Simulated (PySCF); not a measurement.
2-cyclopenten-1-one, C5H6O.
Bonds: O1–C2 (double), C2–C3, C3–C4 (double), C4–C5, C5–C6, C2–C6. Hydrogens: H7 on C3; H8 on C4; H9, H10 on C5; H11, H12 on C6.

The same species was optimised twice, with GFN2-xTB and with PBE0-D3(BJ)/def2-SVP (PySCF), and the same property calculations (PySCF, gas phase) were run on both structures.

```json
{"coordinate": "C2–C3 (Å)", "GFN2-xTB": "1.469", "PBE0-D3(BJ)/def2-SVP": "1.481", "change": "+0.012"}
{"coordinate": "C3=C4 (Å)", "GFN2-xTB": "1.331", "PBE0-D3(BJ)/def2-SVP": "1.341", "change": "+0.010"}
{"coordinate": "C4–C5 (Å)", "GFN2-xTB": "1.493", "PBE0-D3(BJ)/def2-SVP": "1.502", "change": "+0.009"}
{"coordinate": "C2–C6 (Å)", "GFN2-xTB": "1.523", "PBE0-D3(BJ)/def2-SVP": "1.529", "change": "+0.006"}
{"coordinate": "O1=C2 (Å)", "GFN2-xTB": "1.206", "PBE0-D3(BJ)/def2-SVP": "1.206", "change": "0.000"}
{"coordinate": "C5–C6 (Å)", "GFN2-xTB": "1.530", "PBE0-D3(BJ)/def2-SVP": "1.530", "change": "0.000"}
{"coordinate": "C2–C3–C4 (°)", "GFN2-xTB": "110.7", "PBE0-D3(BJ)/def2-SVP": "110.0", "change": "-0.7"}
{"coordinate": "C3–C4–C5 (°)", "GFN2-xTB": "112.9", "PBE0-D3(BJ)/def2-SVP": "113.2", "change": "+0.3"}
{"coordinate": "O1–C2–C3 (°)", "GFN2-xTB": "127.5", "PBE0-D3(BJ)/def2-SVP": "127.2", "change": "-0.3"}
{"coordinate": "C3–C2–C6 (°)", "GFN2-xTB": "106.7", "PBE0-D3(BJ)/def2-SVP": "106.9", "change": "+0.2"}
{"coordinate": "C2–C6–C5 (°)", "GFN2-xTB": "105.6", "PBE0-D3(BJ)/def2-SVP": "105.7", "change": "+0.1"}
{"coordinate": "C4–C5–C6 (°)", "GFN2-xTB": "104.2", "PBE0-D3(BJ)/def2-SVP": "104.2", "change": "0.0"}
{"coordinate": "O1–C2–C6 (°)", "GFN2-xTB": "125.9", "PBE0-D3(BJ)/def2-SVP": "125.9", "change": "0.0"}
```

Rotational constants: A = 7582, B = 3616, C = 2525 MHz (GFN2-xTB) against A = 7466, B = 3597, C = 2503 MHz (PBE0-D3(BJ)/def2-SVP). Point groups within 0.08 Å: Cs and Cs.

On the GFN2-xTB structure: lowest singlet, TDDFT (eV) 4.01 [CAM-B3LYP/def2-SVPD]; lowest triplet, Tamm–Dancoff (eV) 3.55 [CAM-B3LYP/def2-SVPD]; isotropic polarisability (au) 58.8 [CAM-B3LYP/def2-SVPD]; HOMO (eV) -8.63 [CAM-B3LYP/def2-SVPD]; LUMO (eV) -0.27 [CAM-B3LYP/def2-SVPD]; dipole (D) 4.13 [CAM-B3LYP/def2-SVPD]; HOMO (eV) -7.10 [PBE0/pcSseg-1]; LUMO (eV) -1.34 [PBE0/pcSseg-1]; dipole (D) 3.83 [PBE0/pcSseg-1]; GIAO shielding of O1 (ppm) -291.5 [PBE0/pcSseg-1]; GIAO shielding of C2 (ppm) -23.9 [PBE0/pcSseg-1]; GIAO shielding of C3 (ppm) 44.5 [PBE0/pcSseg-1]; GIAO shielding of C4 (ppm) 14.1 [PBE0/pcSseg-1]; GIAO shielding of C5 (ppm) 154.3 [PBE0/pcSseg-1]; GIAO shielding of C6 (ppm) 151.3 [PBE0/pcSseg-1].

**Question.** What do these properties become on the PBE0-D3(BJ)/def2-SVP structure?

**Answer.** 
| property | level | on GFN2-xTB | on PBE0-D3(BJ)/def2-SVP | change |
| --- | --- | --- | --- | --- |
| lowest singlet, TDDFT (eV) | CAM-B3LYP/def2-SVPD | 4.01 | 4.01 | 0.00 |
| lowest triplet, Tamm–Dancoff (eV) | CAM-B3LYP/def2-SVPD | 3.55 | 3.56 | +0.01 |
| isotropic polarisability (au) | CAM-B3LYP/def2-SVPD | 58.8 | 59.7 | +0.9 |
| HOMO (eV) | CAM-B3LYP/def2-SVPD | -8.63 | -8.63 | 0.00 |
| LUMO (eV) | CAM-B3LYP/def2-SVPD | -0.27 | -0.27 | 0.00 |
| dipole (D) | CAM-B3LYP/def2-SVPD | 4.13 | 4.09 | -0.04 |
| energy, GFN2-xTB geometry as zero (kcal/mol) | CAM-B3LYP/def2-SVPD | 0.0 | -0.5 | -0.5 |
| HOMO (eV) | PBE0/pcSseg-1 | -7.10 | -7.11 | -0.01 |
| LUMO (eV) | PBE0/pcSseg-1 | -1.34 | -1.35 | -0.01 |
| dipole (D) | PBE0/pcSseg-1 | 3.83 | 3.80 | -0.03 |
| energy, GFN2-xTB geometry as zero (kcal/mol) | PBE0/pcSseg-1 | 0.0 | -0.2 | -0.2 |
| GIAO shielding of O1 (ppm) | PBE0/pcSseg-1 | -291.5 | -290.0 | +1.5 |
| GIAO shielding of C2 (ppm) | PBE0/pcSseg-1 | -23.9 | -23.9 | 0.0 |
| GIAO shielding of C3 (ppm) | PBE0/pcSseg-1 | 44.5 | 41.5 | -3.0 |
| GIAO shielding of C4 (ppm) | PBE0/pcSseg-1 | 14.1 | 11.9 | -2.2 |
| GIAO shielding of C5 (ppm) | PBE0/pcSseg-1 | 154.3 | 153.0 | -1.3 |
| GIAO shielding of C6 (ppm) | PBE0/pcSseg-1 | 151.3 | 150.0 | -1.3 |

The heavy atoms differ by 0.007 Å rms after alignment. Among bonds between heavy atoms C2–C3 changes most (+0.012 Å). Changes are differences of the printed values. Neither structure is proved a minimum here.

Wall time of the runs with 12 atoms in the input: PBE0/pcSseg-1 NMR shielding (2 runs), 9.6 to 17 s each; PBE0-D3(BJ)/def2-SVP geometry optimisation, 29 s; TDDFT CAM-B3LYP/def2-SVPD (2 runs), 21 to 70 s each. They ran on one thread (processor not recorded). This isn't a like-for-like benchmark.
